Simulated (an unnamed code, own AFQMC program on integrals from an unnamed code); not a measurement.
# AlBCl (doublet): quantum Monte Carlo beside coupled cluster at distance B1–Al2 = 2.962 Å, cc-pVDZ, part 2 of 2

unnamed code, Gaussian basis, and an in-house AFQMC program on its integrals; all values are calculated; cc-pVDZ, frozen cores. Earlier steps stand in the parts before.

### Step 13. Phaseless AFQMC, CISD trial on UHF

It reads the integrals that the CCSD(T) run on this determinant wrote.

Started as:

```sh
$ afqmc ham --method phaseless --trial cisd --walkers 60 --populations 1 --least-time 40 --time-step 0.005 --steps-per-block 50 --equilibration-blocks 40 --max-blocks 300 --target-error 0.00086 --factor-cut 1e-05 --start spin_pure --seed 2760 --release-times 0.24,0.51,0.99,1.62,2.4 --release-step 0.03 --release-every 4 --taylor-order 6
```

Output:

```text
orbitals 39  electrons 7 6  factors 278 of 509
reference energy -726.01435501 Eh
CCSD correlation -0.26449167 Eh in 24 cycles, weight of the determinant in the CISD state 0.7965
energy of the start -726.266957 Eh
 block  time / (1/Eh)  mean weight  energy / Eh
     1     0.250  0.9991  -726.267113
     2     0.500  1.0001  -726.272531
     3     0.750  0.9989  -726.273788
     4     1.000  1.0008  -726.281279
     5     1.250  1.0015  -726.286080
     6     1.500  0.9987  -726.280646
     7     1.750  1.0007  -726.279197
     8     2.000  1.0005  -726.281241
     9     2.250  1.0008  -726.280729
    10     2.500  0.9988  -726.277109
    11     2.750  0.9998  -726.280033
    16     4.000  0.9996  -726.285469
    21     5.250  0.9993  -726.287999
    26     6.500  1.0006  -726.279900
    31     7.750  1.0004  -726.283119
    36     9.000  0.9978  -726.284290
    41    10.250  0.9982  -726.292214
    46    11.500  1.0004  -726.279329
    51    12.750  0.9984  -726.280877
    56    14.000  1.0006  -726.290707
    61    15.250  0.9987  -726.282221
    66    16.500  0.9973  -726.292091
    71    17.750  0.9999  -726.300508
    76    19.000  0.9988  -726.287829
    81    20.250  0.9998  -726.283510
    86    21.500  1.0005  -726.288075
    91    22.750  0.9991  -726.288400
    96    24.000  0.9993  -726.294166
   101    25.250  0.9993  -726.292311
   106    26.500  1.0010  -726.293598
   111    27.750  0.9998  -726.295969
   116    29.000  1.0009  -726.291934
   121    30.250  1.0020  -726.289529
   126    31.500  1.0009  -726.282357
   131    32.750  1.0012  -726.282936
   136    34.000  1.0006  -726.289475
   141    35.250  1.0000  -726.286111
   146    36.500  1.0022  -726.285628
   151    37.750  0.9998  -726.286058
   156    39.000  0.9977  -726.291533
   161    40.250  1.0018  -726.282492
   166    41.500  1.0015  -726.279557
   171    42.750  0.9995  -726.297267
   176    44.000  0.9990  -726.297001
   181    45.250  0.9841  -726.285182
   186    46.500  0.9995  -726.291929
   191    47.750  1.0002  -726.290053
   196    49.000  0.9990  -726.286152
   201    50.250  1.0010  -726.302352
   206    51.500  1.0013  -726.289546
blocks merged  error / Eh  count
     1  0.000471  170
     2  0.000581  85
     4  0.000685  42
     8  0.000811  21
    16  0.000846  10
released: time / (1/Eh)  energy / Eh  error  mean overlap
  0.24  -726.289903  0.000910  0.9880
  0.51  -726.289373  0.000988  0.9934
  0.99  -726.289719  0.000984  0.9772
  1.62  -726.290217  0.001219  0.9894
  2.40  -726.287650  0.000968  1.0243
energy -726.290039 +/- 0.000811 Eh
```

Energy -19763.3588 ± 0.0221 eV. Caveats: constraint bias not in the error.

### Step 14. Phaseless AFQMC, single-determinant trial on UHF

It reads the integrals that the CCSD(T) run on this determinant wrote.

Started as:

```sh
$ afqmc ham --method phaseless --trial hf --walkers 120 --populations 1 --least-time 40 --time-step 0.005 --steps-per-block 20 --equilibration-blocks 160 --max-blocks 600 --target-error 0.00258 --factor-cut 1e-05 --start spin_pure --seed 7332 --taylor-order 6
```

Output:

```text
orbitals 39  electrons 7 6  factors 278 of 509
reference energy -726.01435501 Eh
CCSD correlation -0.26449167 Eh in 24 cycles, weight of the determinant in the CISD state 0.7965
energy of the start -726.017163 Eh
 block  time / (1/Eh)  mean weight  energy / Eh
     1     0.100  1.0026  -726.061687
     2     0.200  1.0005  -726.095346
     3     0.300  1.0007  -726.125648
     4     0.400  1.0017  -726.141725
     5     0.500  1.0005  -726.160477
     6     0.600  1.0010  -726.181052
     7     0.700  1.0014  -726.184317
     8     0.800  1.0005  -726.196769
     9     0.900  1.0004  -726.201952
    10     1.000  1.0024  -726.213196
    15     1.500  1.0008  -726.240576
    29     2.900  0.9994  -726.277724
    43     4.300  1.0005  -726.294546
    57     5.700  1.0011  -726.294126
    71     7.100  1.0010  -726.275881
    85     8.500  0.9989  -726.277656
    99     9.900  1.0014  -726.291946
   113    11.300  1.0011  -726.280284
   127    12.700  1.0016  -726.322877
   141    14.100  0.9971  -726.280343
   155    15.500  1.0002  -726.285499
   169    16.900  1.0000  -726.301431
   183    18.300  0.9995  -726.310086
   197    19.700  1.0014  -726.272275
   211    21.100  1.0010  -726.290891
   225    22.500  0.9994  -726.290788
   239    23.900  0.9987  -726.276084
   253    25.300  0.9986  -726.281866
   267    26.700  0.9991  -726.276432
   281    28.100  1.0006  -726.272554
   295    29.500  1.0001  -726.265810
   309    30.900  0.9972  -726.250836
   323    32.300  0.9999  -726.270774
   337    33.700  1.0005  -726.267216
   351    35.100  0.9977  -726.282831
   365    36.500  1.0023  -726.273391
   379    37.900  0.9989  -726.292722
   393    39.300  1.0006  -726.288964
   407    40.700  1.0001  -726.268165
   421    42.100  0.9998  -726.270397
   435    43.500  0.9975  -726.279816
   449    44.900  1.0000  -726.311826
   463    46.300  0.9958  -726.298871
   477    47.700  0.9997  -726.261861
   491    49.100  0.9999  -726.274079
   505    50.500  1.0009  -726.289057
   519    51.900  1.0005  -726.271065
   533    53.300  0.9993  -726.316880
   547    54.700  0.9988  -726.319964
blocks merged  error / Eh  count
     1  0.000859  400
     2  0.001139  200
     4  0.001475  100
     8  0.001890  50
    16  0.002243  25
    32  0.003181  12
energy -726.284921 +/- 0.002243 Eh
```

Energy -19763.2195 ± 0.0610 eV. Caveats: constraint bias not in the error. The error still grows with block length (0.0514 to 0.0866 eV), so the bar may be too small.

### Step 15. AFQMC on the ladder

On the ROHF determinant, counted from CCSDT(Q) (a yardstick, not exact):

| level | energy (eV) | from CCSDT(Q) (kcal/mol) | statistical error (kcal/mol) |
| --- | --- | --- | --- |
| HF | -19755.7296 | +174.90 |  |
| MP2 | -19761.8397 | +34.00 |  |
| CCSD | -19763.0657 | +5.73 |  |
| CCSD(T) | -19763.2573 | +1.31 |  |
| CCSDT(Q) | -19763.3141 | 0.00 |  |
| Phaseless AFQMC, CISD trial, step 0.005, 60 walkers | -19763.3141 | 0.00 | 0.41 |

On the UHF determinant, counted from CCSDT(Q) (a yardstick, not exact):

| level | energy (eV) | from CCSDT(Q) (kcal/mol) | statistical error (kcal/mol) |
| --- | --- | --- | --- |
| HF | -19755.8570 | +171.98 |  |
| MP2 | -19761.7329 | +36.48 |  |
| CCSD | -19763.0542 | +6.01 |  |
| CCSD(T) | -19763.2463 | +1.58 |  |
| CCSDT(Q) | -19763.3147 | 0.00 |  |
| Phaseless AFQMC, CISD trial, step 0.005, 60 walkers | -19763.3588 | -1.02 | 0.51 |
| Phaseless AFQMC, single-determinant trial, step 0.005, 120 walkers | -19763.2195 | +2.20 | 1.41 |

The functionals' totals stand on their own zeros and serve differences with other points: PBE -19782.277 eV; r2SCAN -19790.120 eV; PBE0 -19784.030 eV; B3LYP -19793.380 eV; wB97M-V -19791.149 eV; B2PLYP -19784.355 eV.

### Step 16. Summary of results

The summary covers parts 1 to 2.

| quantity | value |
| --- | --- |
| CCSD(T) on ROHF from CCSDT(Q) | +1.31 kcal/mol |
| Phaseless AFQMC, CISD trial on ROHF from CCSDT(Q) | 0.00 ± 0.41 kcal/mol |
| CCSD(T) on UHF from CCSDT(Q) | +1.58 kcal/mol |
| Phaseless AFQMC, CISD trial on UHF from CCSDT(Q) | -1.02 ± 0.51 kcal/mol |
| Phaseless AFQMC, single-determinant trial on UHF from CCSDT(Q) | +2.20 ± 1.41 kcal/mol |

What this shows: On ROHF the phaseless walk with the CISD trial lies 0.00 kcal/mol from CCSDT(Q), within three error bars. On UHF the phaseless walk with the CISD trial lies -1.02 kcal/mol from CCSDT(Q), within three error bars. Error bars are statistical and leave out the constraint, the time step and what remains of the start.
